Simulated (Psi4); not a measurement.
# CH4MgO (SMILES C[O][MgH]) at HF/cc-pVTZ (sweep point 8), part 2 of 2

Psi4 1.11.

## (3) The doublet anion

Contents of calc.dat:

```
memory 1600 mb

molecule system {
  -1 2
  C     -0.635000     0.951300    -0.089400
  O      0.128300    -0.189100     0.009300
  Mg     1.107300    -1.649800     0.135000
  H     -0.913300     1.167900    -1.131200
  H     -0.101600     1.834300     0.291900
  H     -1.570400     0.867800     0.483200
  H      2.046100    -3.050400     0.255500
  units angstrom
  symmetry c1
}

set globals {
  basis cc-pVTZ
  reference uhf
  puream true
  scf_type pk
  maxiter 150
}

energy_value, wavefunction = energy("scf", return_wfn=True)
```

The run is started by

```bash
$ psi4 -n 1 calc.dat calc.out
```

calc.out:

```text
Psi4 1.11 release

   => Loading Basis Set <=

    Name: CC-PVTZ
    Role: ORBITAL
    Keyword: BASIS

         ---------------------------------------------------------
                                   SCF
                              UHF Reference
                        1 Threads,   1525 MiB Core
         ---------------------------------------------------------

  ==> Geometry <==

    Molecular point group: c1
    Full point group: C1

    Geometry (in Angstrom), charge = -1, multiplicity = 2:

       Center              X                  Y                   Z               Mass
    ------------   -----------------  -----------------  -----------------  -----------------
         C           -1.000058137542     1.493218690565    -0.128901812265    12.000000000000
         O           -0.236758137542     0.352818690565    -0.030201812265    15.994914619570
         MG           0.742241862458    -1.107881309435     0.095498187735    23.985041697000
         H           -1.278358137542     1.709818690565    -1.170701812265     1.007825032230
         H           -0.466658137542     2.376218690565     0.252398187735     1.007825032230
         H           -1.935458137542     1.409718690565     0.443698187735     1.007825032230
         H            1.681041862458    -2.508481309435     0.215998187735     1.007825032230

  Running in c1 symmetry.

  Rotational constants: A =      5.34720  B =      0.15281  C =      0.15281 [cm^-1]
  Rotational constants: A = 160305.05950  B =   4581.14193  C =   4581.14042 [MHz]
  Nuclear repulsion =   86.250554313949721

  Charge       = -1
  Multiplicity = 2
  Electrons    = 31
  Nalpha       = 16
  Nbeta        = 15

  ==> Algorithm <==

  SCF Algorithm Type is PK.
  DIIS enabled.
  MOM disabled.
  Fractional occupation disabled.
  Guess Type is SAD.
  Energy threshold   = 1.00e-06
  Density threshold  = 1.00e-06
  Integral threshold = 1.00e-12

  ==> Primary Basis <==

  Basis Set: CC-PVTZ
    Blend: CC-PVTZ
    Number of shells: 56
    Number of basis functions: 150
    Number of Cartesian functions: 169
    Spherical Harmonics?: true
    Max angular momentum: 3

  ==> Integral Setup <==

  Using in-core PK algorithm.
   Calculation information:
      Number of atoms:                   7
      Number of AO shells:              56
      Number of primitives:            156
      Number of atomic orbitals:       169
      Number of basis functions:       150

      Integral cutoff                 1.00e-12
      Number of threads:                 1

  Performing in-core PK
  Using 128266950 doubles for integral storage.
  We computed 1141210 shell quartets total.
  Whereas there are 1274406 unique shell quartets.

  ==> DiskJK: Disk-Based J/K Matrices <==

    J tasked:                  Yes
    K tasked:                  Yes
    wK tasked:                  No
    Memory [MiB]:             1144
    Schwarz Cutoff:          1E-12

  Minimum eigenvalue in the overlap matrix is 4.6512363485E-04.
  Reciprocal condition number of the overlap matrix is 6.6331471866E-05.
    Using symmetric orthogonalization.

  ==> Pre-Iterations <==

  SCF Guess: Superposition of Atomic Densities via on-the-fly atomic UHF (no occupation information).

   -------------------------
    Irrep   Nso     Nmo
   -------------------------
     A        150     150
   -------------------------
    Total     150     150
   -------------------------

  ==> Iterations <==

                        Total Energy        Delta E     RMS |[F,P]|

   @UHF iter SAD:  -313.65631805708460   -3.13656e+02   0.00000e+00
   @UHF iter   1:  -314.46880657126485   -8.12489e-01   4.21969e-03 DIIS/ADIIS
   @UHF iter   2:  -314.57297018602515   -1.04164e-01   3.51228e-03 DIIS/ADIIS
   @UHF iter   3:  -314.67594843309200   -1.02978e-01   3.41250e-04 DIIS/ADIIS
   @UHF iter   4:  -314.67902024694388   -3.07181e-03   1.06760e-04 DIIS/ADIIS
   @UHF iter   5:  -314.67958214082228   -5.61894e-04   4.76704e-05 DIIS
   @UHF iter   6:  -314.67976309844073   -1.80958e-04   2.41686e-05 DIIS
   @UHF iter   7:  -314.67985299758800   -8.98991e-05   1.18899e-05 DIIS
   @UHF iter   8:  -314.67988221682702   -2.92192e-05   5.02038e-06 DIIS
   @UHF iter   9:  -314.67988623600655   -4.01918e-06   2.13094e-06 DIIS
   @UHF iter  10:  -314.67988673074262   -4.94736e-07   5.95634e-07 DIIS
  Energy and wave function converged.

  ==> Post-Iterations <==

   @Spin Contamination Metric:   6.298241671E-03
   @S^2 Expected:                7.500000000E-01
   @S^2 Observed:                7.562982417E-01
   @S   Expected:                5.000000000E-01
   @S   Observed:                5.000000000E-01

    Orbital Energies [Eh]
    ---------------------

    Alpha Occupied:

       1A    -48.817660     2A    -20.311664     3A    -11.101229
       4A     -3.561727     5A     -2.081627     6A     -2.081627
       7A     -2.081209     8A     -1.105198     9A     -0.728035
      10A     -0.431412    11A     -0.431382    12A     -0.424693
      13A     -0.237057    14A     -0.231001    15A     -0.230991
      16A      0.042189

    Alpha Virtual:

      17A      0.171726    18A      0.171726    19A      0.222851
      20A      0.290233    21A      0.354677    22A      0.354679
      23A      0.365290    24A      0.365293    25A      0.379279
      26A      0.435491    27A      0.488514    28A      0.488529
      29A      0.506210    30A      0.524736    31A      0.524764
      32A      0.596087    33A      0.596128    34A      0.622237
      35A      0.760600    36A      0.788570    37A      0.788595
      38A      0.802486    39A      0.857188    40A      0.869454
      41A      0.869472    42A      0.922149    43A      0.922162
      44A      0.957273    45A      0.985864    46A      1.100660
      47A      1.100684    48A      1.101913    49A      1.102049
      50A      1.116167    51A      1.116181    52A      1.163663
      53A      1.163665    54A      1.186299    55A      1.186318
      56A      1.230264    57A      1.287885    58A      1.335448
      59A      1.342389    60A      1.342403    61A      1.378945
      62A      1.379020    63A      1.458144    64A      1.458196
      65A      1.467371    66A      1.492490    67A      1.585978
      68A      1.586118    69A      1.681992    70A      1.682009
      71A      1.740653    72A      1.802955    73A      1.812480
      74A      1.812527    75A      1.883181    76A      1.987056
      77A      2.165998    78A      2.174832    79A      2.174921
      80A      2.545490    81A      2.545594    82A      2.727631
      83A      2.727758    84A      2.764412    85A      2.972014
      86A      3.236981    87A      3.274358    88A      3.274407
      89A      3.275264    90A      3.351612    91A      3.377145
      92A      3.377179    93A      3.482850    94A      3.482934
      95A      3.648961    96A      3.649036    97A      3.780973
      98A      3.780981    99A      3.792871   100A      3.872829
     101A      3.873454   102A      3.873470   103A      3.910502
     104A      3.956528   105A      3.956537   106A      4.045769
     107A      4.045848   108A      4.064502   109A      4.173827
     110A      4.173930   111A      4.261184   112A      4.341487
     113A      4.358153   114A      4.358167   115A      4.475772
     116A      4.475789   117A      4.512580   118A      4.512597
     119A      4.573105   120A      4.734512   121A      4.900409
     122A      4.900441   123A      4.908884   124A      4.974318
     125A      5.208229   126A      5.208419   127A      5.370648
     128A      5.422238   129A      5.440799   130A      5.440941
     131A      5.563646   132A      5.717829   133A      5.717904
     134A      5.877873   135A      5.903636   136A      5.936738
     137A      6.159417   138A      6.159517   139A      6.433470
     140A      6.433482   141A      6.745647   142A      6.745758
     143A      6.889181   144A      7.161063   145A      7.161066
     146A      7.690296   147A      7.690308   148A      8.141446
     149A     10.860327   150A     14.054183

    Beta Occupied:

       1A    -48.817304     2A    -20.311320     3A    -11.100903
       4A     -3.560736     5A     -2.081153     6A     -2.081153
       7A     -2.081031     8A     -1.106081     9A     -0.725107
      10A     -0.432438    11A     -0.432409    12A     -0.419648
      13A     -0.235267    14A     -0.235258    15A     -0.199267

    Beta Virtual:

      16A      0.202624    17A      0.202624    18A      0.221197
      19A      0.230829    20A      0.300097    21A      0.365316
      22A      0.365321    23A      0.372916    24A      0.372921
      25A      0.405935    26A      0.446171    27A      0.509320
      28A      0.509341    29A      0.519304    30A      0.535783
      31A      0.535804    32A      0.601932    33A      0.601973
      34A      0.635716    35A      0.762588    36A      0.789589
      37A      0.789613    38A      0.805448    39A      0.866499
      40A      0.875451    41A      0.875470    42A      0.925202
      43A      0.925215    44A      0.966813    45A      0.994518
      46A      1.105459    47A      1.105479    48A      1.112637
      49A      1.112765    50A      1.126843    51A      1.126854
      52A      1.170505    53A      1.170507    54A      1.188204
      55A      1.188224    56A      1.230329    57A      1.296517
      58A      1.338416    59A      1.343143    60A      1.343158
      61A      1.381400    62A      1.381477    63A      1.461567
      64A      1.461625    65A      1.471021    66A      1.493321
      67A      1.589073    68A      1.589208    69A      1.682255
      70A      1.682272    71A      1.743082    72A      1.810221
      73A      1.814519    74A      1.814565    75A      1.885156
      76A      1.988353    77A      2.171765    78A      2.173764
      79A      2.173853    80A      2.545874    81A      2.545979
      82A      2.727817    83A      2.727944    84A      2.764958
      85A      2.972768    86A      3.249492    87A      3.274784
      88A      3.274833    89A      3.275283    90A      3.357393
      91A      3.377521    92A      3.377555    93A      3.483411
      94A      3.483495    95A      3.649307    96A      3.649383
      97A      3.788891    98A      3.788898    99A      3.792985
     100A      3.873000   101A      3.873533   102A      3.873549
     103A      3.911705   104A      3.959588   105A      3.959599
     106A      4.050846   107A      4.050923   108A      4.064729
     109A      4.174676   110A      4.174778   111A      4.270835
     112A      4.341897   113A      4.358867   114A      4.358880
     115A      4.482088   116A      4.482099   117A      4.517212
     118A      4.517224   119A      4.573062   120A      4.734638
     121A      4.899362   122A      4.899394   123A      4.916215
     124A      4.977740   125A      5.208024   126A      5.208214
     127A      5.370724   128A      5.421962   129A      5.440730
     130A      5.440873   131A      5.563450   132A      5.718003
     133A      5.718078   134A      5.877772   135A      5.902296
     136A      5.936314   137A      6.158789   138A      6.158889
     139A      6.433385   140A      6.433396   141A      6.744985
     142A      6.745096   143A      6.889563   144A      7.158809
     145A      7.158812   146A      7.690541   147A      7.690553
     148A      8.142377   149A     10.860821   150A     14.054452

    Final Occupation by Irrep:
              A
    DOCC [    15 ]
    SOCC [     1 ]
    NA   [    16 ]
    NB   [    15 ]

  @UHF Final Energy:  -314.67988673074262

   => Energetics <=

    Nuclear Repulsion Energy =             86.2505543139497206
    One-Electron Energy =                -614.2272479107668914
    Two-Electron Energy =                 213.2968068660745757
    Total Energy =                       -314.6798867307426235

  UHF NO Occupations:
  HONO-2 :   14  A 1.9994403
  HONO-1 :   15  A 1.9980046
  HONO-0 :   16  A 1.0000000
  LUNO+0 :   17  A 0.0019954
  LUNO+1 :   18  A 0.0005597
  LUNO+2 :   19  A 0.0005596
  LUNO+3 :   20  A 0.0000242

Computation Completed

Properties will be evaluated at   0.000000,   0.000000,   0.000000 [a0]

Properties computed using the SCF density matrix

 Multipole Moments:

 ------------------------------------------------------------------------------------
     Multipole            Electronic (a.u.)      Nuclear  (a.u.)        Total (a.u.)
 ------------------------------------------------------------------------------------

 L = 1.  Multiply by 2.5417464519 to convert [e a0] to [Debye]
 Dipole X            :          0.8454855           -1.8650541           -1.0195686
 Dipole Y            :         -1.2633086            2.7865159            1.5232073
 Dipole Z            :          0.1098287           -0.2412318           -0.1314031
 Magnitude           :                                                    1.8376472

 ------------------------------------------------------------------------------------

	total time  =         15 seconds =       0.25 minutes

    Psi4 run time: 0:00:15.57
```

It took 17 s on 1 thread of Intel Xeon at 2.60GHz (Ice Lake), shared host; peak memory 1.5 GiB.

## (4) Summary of results

This closing draws on all 2 parts.

At HF/cc-pVTZ (sweep point 8):

| quantity | value |
| --- | --- |
| singlet CH4MgO: total energy | -314.72781 Eh |
| singlet CH4MgO: dipole moment | 0.25 D |
| singlet CH4MgO: HOMO energy | -10.86 eV |
| singlet CH4MgO: LUMO energy | 1.42 eV |
| singlet CH4MgO: HOMO–LUMO gap | 12.27 eV |
| doublet anion: total energy | -314.67989 Eh |
| doublet anion: HOMO energy (highest over α and β) | 1.15 eV |
| doublet anion: LUMO energy (lowest over α and β) | 4.67 eV |
| doublet anion: ⟨S²⟩ | 0.756 |
| vertical electron affinity (to the doublet anion) | -1.304 eV |

In words: The anion lies 1.30 eV (126 kJ/mol) above the neutral: the electron isn't bound at this level, and such a value depends on the basis. Without diffuse functions anions come out too high. Hartree–Fock misses the correlation that binds many anions. The HOMO (doublet anion) lies at positive energy, 1.15 eV: the electron is unbound at this level or held by a compact basis; values depend on the basis.
